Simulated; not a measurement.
One start relaxed at several levels (unnamed code in cc-pVDZ; correlated levels with the program's default frozen cores; the program runs unrestricted): water, multiplicity 3.

```xyz
3

O     -0.0036     0.3871     0.0066
H     -0.7631    -0.1794     0.0127
H      0.7667    -0.2077    -0.0193
```
Charge 0, spin multiplicity 3.

FCI started from a stationary point reached with frozen-core CCSD(T)/cc-pVDZ. Bonds are judged by distance (1.2 times the sum of covalent radii, 1.32 for bridging hydrogen, 1.5 where pieces are held stiffly; atoms across a flat four-ring of two O, N, S or halogen bridges, and doubly bridged s-block atoms, are not joined).

The multiplicity alone is fixed; the levels may sit in different spatial states.

```
level                 first stationary point  lowering from it (kcal/mol)                                            final structure  point group  O–H bonds (Å)  lowest mode (cm⁻¹)  rough cost (core-s, shared machine)
-------  -----------------------------------  ---------------------------  ---------------------------------------------------------  -----------  -------------  ------------------  -----------------------------------
HF       minimum of the loosely bound pieces                          0.0  complex of HO + H (closest contact O···H 3.2 Å), [H].[OH]           Cs          0.958                  66                                    5
PBE0                                 minimum                          0.0  complex of HO + H (closest contact O···H 2.6 Å), [H].[OH]           Cs          0.980                 140                                   10
MP2      minimum of the loosely bound pieces                          0.0  complex of HO + H (closest contact O···H 3.0 Å), [H].[OH]           Cs          0.975                  99                                    7
CCSD(T)  minimum of the loosely bound pieces                          0.0  complex of HO + H (closest contact O···H 2.9 Å), [H].[OH]           Cs          0.980                 105                                  100
FCI      minimum of the loosely bound pieces                          0.0  complex of HO + H (closest contact O···H 2.9 Å), [H].[OH]           Cs          0.980                 103      6000 (from a pre-relaxed start)
```

Which piece holds the spin is not read from the run.
HF: At this level the state lies 83.9 kcal/mol above the end found at multiplicity 1.
HF, PBE0: At the end point <S²> = 2.00.
HF, MP2, CCSD(T), FCI: Distances between the pieces and their soft modes are only loosely converged.
PBE0: At this level the state lies 116.1 kcal/mol above the end found at multiplicity 1.
MP2: At this level the state lies 116.8 kcal/mol above the end found at multiplicity 1.
MP2, CCSD(T): At the end point <S²> of the reference = 2.00.
CCSD(T): At this level the state lies 114.4 kcal/mol above the end found at multiplicity 1.
FCI: At this level the state lies 114.5 kcal/mol above the end found at multiplicity 1.
FCI: Full CI is exact only within this basis and frozen core, and gives the lowest state of the symmetry of its starting determinant.
